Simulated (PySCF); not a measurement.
Isotope clusters of molecular radical cations, worked from isotope masses and abundances (centroid m/z, relative intensity):

1. 45.0209 (100.0), 46.0228 (1.5)
2. 175.9962 (100.0), 176.9966 (20.5), 177.9932 (16.2), 178.9934 (2.5), 179.9902 (1.0)
3. 149.9721 (100.0), 150.9733 (10.3), 151.9690 (40.2), 152.9703 (3.9), 153.9657 (2.8)
4. 148.0084 (100.0), 149.0118 (5.6), 150.0132 (0.5)
5. 146.0338 (100.0), 147.0372 (7.6)
6. 162.0165 (100.0), 163.0180 (11.5), 164.0136 (8.8), 165.0152 (0.8)

Lines and terms under 0.3 % are left out. Candidates, as SMILES:
A. `CN=O`
B. `FC(F)(F)c1ccccc1`
C. `[Si@@H]1(/C=C/CO)SCCO1`
D. `C1(C[SiH2]C=1S[SiH3])C[SiH3]`
E. `COC1=PC(C)=C(F)O1`
F. `S=C1C[SiH2][C@H](Cl)C1`

Problem. Match clusters and compounds, and give each formula.

Solution. 
1 = A, CH3NO, monoisotopic mass of the neutral 45.0215 u; relative to that species, one 13C gives 1.1 % at +1 and one 15N gives 0.4 % at +1.
2 = D, C4H12SSi3, monoisotopic mass of the neutral 175.9968 u; relative to that species, one 29Si gives 15.2 % at +1, one 13C gives 4.3 % at +1, one 33S gives 0.8 % at +1, one 30Si gives 10.0 % at +2 and one 34S gives 4.5 % at +2.
3 = F, C4H7ClSSi, monoisotopic mass of the neutral 149.9726 u; relative to that species, one 29Si gives 5.1 % at +1, one 13C gives 4.3 % at +1, one 33S gives 0.8 % at +1, one 37Cl gives 32.0 % at +2, one 34S gives 4.5 % at +2 and one 30Si gives 3.3 % at +2.
4 = E, C5H6FO2P, monoisotopic mass of the neutral 148.0089 u; relative to that species, one 13C gives 5.4 % at +1 and one 18O gives 0.4 % at +2.
5 = B, C7H5F3, monoisotopic mass of the neutral 146.0343 u; relative to that species, one 13C gives 7.6 % at +1.
6 = C, C5H10O2SSi, monoisotopic mass of the neutral 162.0171 u; relative to that species, one 13C gives 5.4 % at +1, one 29Si gives 5.1 % at +1, one 33S gives 0.8 % at +1, one 34S gives 4.5 % at +2, one 30Si gives 3.3 % at +2 and one 18O gives 0.4 % at +2.

Problem. Weight all lines of cluster 5 by their intensities. What mean results?

Solution. 146.110 u over all lines, faint ones too (the ion lacks one electron, 0.0005 u); standard atomic weights give 146.111 g/mol for C7H5F3.

Problem. Give the exact less the nominal mass of each, in mDa.

Solution. CH3NO +21.5, C7H5F3 +34.3, C5H10O2SSi +17.1, C4H12SSi3 -3.2, C5H6FO2P +8.9, C4H7ClSSi -27.4 (neutral, monoisotopic).

Abundances used (%; other tables differ somewhat): 12C 98.93, 13C 1.07; 14N 99.632, 15N 0.368; 16O 99.757, 17O 0.038, 18O 0.205; 1H 99.9885, 2H 0.0115; 28Si 92.2297, 29Si 4.6832, 30Si 3.0872; 32S 94.93, 33S 0.76, 34S 4.29, 36S 0.02; 35Cl 75.78, 37Cl 24.22.

A cluster can't tell isomers apart.

Masses and patterns are calculated from tabulated isotope masses and abundances.

Run times: 6 timed runs behind this (inputs of 6 to 20 atoms) took 8.2 s to 3 min of wall time each (median 68 s), on one thread of Arm Neoverse N1 or Intel Xeon at 2.5 GHz (where recorded). Some hosts were shared with other jobs.
